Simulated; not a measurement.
# Band gap of rhombohedral A7 Sb at several levels of theory

No measured gap is used here. In the Hartree–Fock row the relaxed cell has about twice the measured volume: the layers have drifted apart, so its gap is that of nearly separate Sb bilayers, not of bulk antimony.

```json
[
 {"level (code)": "LDA+SOC", "value (eV)": "0.00", "cell (Å³/atom)": "30.20"},
 {"level (code)": "BLYP", "value (eV)": "0.00", "cell (Å³/atom)": "30.20"},
 {"level (code)": "PBE+SOC", "value (eV)": "0.00", "cell (Å³/atom)": "30.20"},
 {"level (code)": "revPBE", "value (eV)": "0.00", "cell (Å³/atom)": "32.92"},
 {"level (code)": "RPBE", "value (eV)": "0.00", "cell (Å³/atom)": "30.20"},
 {"level (code)": "PBE-D3(BJ)", "value (eV)": "0.00", "cell (Å³/atom)": "29.73"},
 {"level (code)": "PBE-D4", "value (eV)": "0.00", "cell (Å³/atom)": "29.72"},
 {"level (code)": "PBEsol-D3(BJ)", "value (eV)": "0.00", "cell (Å³/atom)": "28.15"},
 {"level (code)": "r²SCAN+SOC", "value (eV)": "0.00", "cell (Å³/atom)": "30.20"},
 {"level (code)": "r²SCAN-D4", "value (eV)": "0.00", "cell (Å³/atom)": "30.79"},
 {"level (code)": "r²SCANh", "value (eV)": "0.00", "cell (Å³/atom)": "31.67"},
 {"level (code)": "Hartree–Fock", "value (eV)": "___", "cell (Å³/atom)": "60.66"}
]
```

What belongs in the gaps?


- Hartree–Fock, value (eV): 6.63

Computed values are for a static lattice. Levels without +SOC have no spin–orbit coupling; where heavier elements are present it shifts gaps, mostly down, and can invert bands. A gap of zero means that the bands touch or overlap; how far they overlap is not shown.  revPBE: for a layered or molecular solid the relaxed cell lies over 5 % above the published volume, where the minimum can be shallow. revPBE, r²SCANh, Hartree–Fock: the cell comes from a level without a dispersion term, which matters for the spacing of layers, chains or molecules. Values are at the level's own equilibrium cell; LDA+SOC at the measured cell (atoms relaxed with PBEsol); BLYP at the measured cell (atoms relaxed with PBEsol); PBE+SOC at the measured cell (atoms relaxed with PBEsol); RPBE at the measured cell (atoms relaxed with PBEsol); r²SCAN+SOC at the measured cell (atoms relaxed with PBEsol). Cutoffs and k meshes differ between the levels. The program's density-functional and Hartree–Fock values are scalar-relativistic unless marked +SOC, with PAW data made under PBE.
